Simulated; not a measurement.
Born–Oppenheimer molecular dynamics of C₃H₅NS (10 atoms, charge 0, multiplicity 1). It starts at the highest image of a converged band. Of that band: The profile has 2 maxima (images 1, 4) with wells between them (image 2): this band takes more than one step, which may be the mechanism or a detour left from its start path. Neighbouring images differ by up to 1.9 eV, so the band resolves the path poorly. A vibrational analysis at the climbing image gives one clearly imaginary mode, 961i cm⁻¹: a first-order saddle point.

Theory: UKS PBE0/def2-SVP.

* ensemble: NVE (velocity Verlet)
* time step: 0.5 fs
* steps asked: 200
* starting velocities drawn for: 300 K
* seed: 7841

First frame:

```xyz
10
Properties=species:S:1:pos:R:3
N -1.650 0.180 0.199
C -0.286 0.032 0.179
C 0.496 -1.060 0.591
S 2.005 -0.294 0.225
C 0.690 0.943 -0.274
H -2.191 -0.666 0.072
H -2.010 0.961 -0.333
H 0.322 -2.135 0.634
H 0.850 2.008 -0.101
H 1.857 -0.020 -1.190
```

Question: What does the run give?

Answer: The run went to its last step.

```json
{"steps done": "200", "time covered": "100 fs", "mean temperature over the second half": "319 K", "spread of the potential energy over the second half": "4.4 meV per atom", "mean potential energy of the second half above the start": "-1.9 meV per atom"}
```

The conserved energy stayed within 0.17 meV per atom of its start (net change 0.11 meV per atom), so the integration is sound. A run of 0.1 ps of so small a system gives no equilibrium averages. The orbitals stay closed-shell, which can raise the energy where a bond breaks towards radicals; this wasn't checked here.

Question: What happens to the structure?

Answer: Between its relaxed ends the band would form S4–H10 and break C5–H10. These pairs go: S4–H10 1.45 → 1.37 Å, C5–H10 1.77 → 2.42 Å. In the last frame they stand as after the step (other bonds may differ from the relaxed reactants and products). It ends as one piece, C3H5NS. Pairs count as bonded within 1.25 times the sum of covalent radii (0.12 Å more for H–H). The details hang on the random start.

Question: How do temperature and energy run in time?

Answer: 
```json
{"time (fs)": "0.0", "T (K)": "300", "potential energy less start (eV)": "0.000", "conserved less start (meV/atom)": "0.00"}
{"time (fs)": "3.0", "T (K)": "223", "potential energy less start (eV)": "0.081", "conserved less start (meV/atom)": "0.13"}
{"time (fs)": "6.0", "T (K)": "189", "potential energy less start (eV)": "0.115", "conserved less start (meV/atom)": "0.08"}
{"time (fs)": "9.0", "T (K)": "160", "potential energy less start (eV)": "0.145", "conserved less start (meV/atom)": "0.06"}
{"time (fs)": "12.0", "T (K)": "107", "potential energy less start (eV)": "0.201", "conserved less start (meV/atom)": "0.13"}
{"time (fs)": "15.0", "T (K)": "109", "potential energy less start (eV)": "0.199", "conserved less start (meV/atom)": "0.07"}
{"time (fs)": "18.0", "T (K)": "80", "potential energy less start (eV)": "0.229", "conserved less start (meV/atom)": "0.11"}
{"time (fs)": "21.0", "T (K)": "96", "potential energy less start (eV)": "0.212", "conserved less start (meV/atom)": "0.09"}
{"time (fs)": "24.0", "T (K)": "99", "potential energy less start (eV)": "0.209", "conserved less start (meV/atom)": "0.11"}
{"time (fs)": "27.0", "T (K)": "165", "potential energy less start (eV)": "0.140", "conserved less start (meV/atom)": "0.08"}
{"time (fs)": "30.0", "T (K)": "280", "potential energy less start (eV)": "0.022", "conserved less start (meV/atom)": "0.10"}
{"time (fs)": "33.0", "T (K)": "404", "potential energy less start (eV)": "-0.106", "conserved less start (meV/atom)": "0.09"}
{"time (fs)": "36.0", "T (K)": "502", "potential energy less start (eV)": "-0.209", "conserved less start (meV/atom)": "0.02"}
{"time (fs)": "39.0", "T (K)": "451", "potential energy less start (eV)": "-0.154", "conserved less start (meV/atom)": "0.15"}
{"time (fs)": "42.0", "T (K)": "444", "potential energy less start (eV)": "-0.148", "conserved less start (meV/atom)": "0.04"}
{"time (fs)": "45.0", "T (K)": "365", "potential energy less start (eV)": "-0.067", "conserved less start (meV/atom)": "0.08"}
{"time (fs)": "48.0", "T (K)": "286", "potential energy less start (eV)": "0.016", "conserved less start (meV/atom)": "0.14"}
{"time (fs)": "51.0", "T (K)": "310", "potential energy less start (eV)": "-0.010", "conserved less start (meV/atom)": "0.03"}
{"time (fs)": "54.0", "T (K)": "309", "potential energy less start (eV)": "-0.009", "conserved less start (meV/atom)": "0.11"}
{"time (fs)": "57.0", "T (K)": "346", "potential energy less start (eV)": "-0.047", "conserved less start (meV/atom)": "0.06"}
{"time (fs)": "60.0", "T (K)": "296", "potential energy less start (eV)": "0.005", "conserved less start (meV/atom)": "0.08"}
{"time (fs)": "63.0", "T (K)": "268", "potential energy less start (eV)": "0.034", "conserved less start (meV/atom)": "0.10"}
{"time (fs)": "66.0", "T (K)": "311", "potential energy less start (eV)": "-0.011", "conserved less start (meV/atom)": "0.10"}
{"time (fs)": "69.0", "T (K)": "353", "potential energy less start (eV)": "-0.054", "conserved less start (meV/atom)": "0.07"}
{"time (fs)": "72.0", "T (K)": "350", "potential energy less start (eV)": "-0.052", "conserved less start (meV/atom)": "0.05"}
{"time (fs)": "75.0", "T (K)": "286", "potential energy less start (eV)": "0.016", "conserved less start (meV/atom)": "0.14"}
{"time (fs)": "78.0", "T (K)": "295", "potential energy less start (eV)": "0.006", "conserved less start (meV/atom)": "0.02"}
{"time (fs)": "81.0", "T (K)": "246", "potential energy less start (eV)": "0.057", "conserved less start (meV/atom)": "0.11"}
{"time (fs)": "84.0", "T (K)": "264", "potential energy less start (eV)": "0.038", "conserved less start (meV/atom)": "0.12"}
{"time (fs)": "87.0", "T (K)": "363", "potential energy less start (eV)": "-0.064", "conserved less start (meV/atom)": "0.03"}
{"time (fs)": "90.0", "T (K)": "378", "potential energy less start (eV)": "-0.079", "conserved less start (meV/atom)": "0.14"}
{"time (fs)": "93.0", "T (K)": "403", "potential energy less start (eV)": "-0.107", "conserved less start (meV/atom)": "0.04"}
{"time (fs)": "96.0", "T (K)": "341", "potential energy less start (eV)": "-0.042", "conserved less start (meV/atom)": "0.08"}
{"time (fs)": "99.0", "T (K)": "307", "potential energy less start (eV)": "-0.006", "conserved less start (meV/atom)": "0.09"}
```

Time of the run: 6.5 min on 2 threads of Intel(R) Xeon(R) 6975P-C (Granite Rapids), with other jobs on the host, peak memory 0.32 GiB.
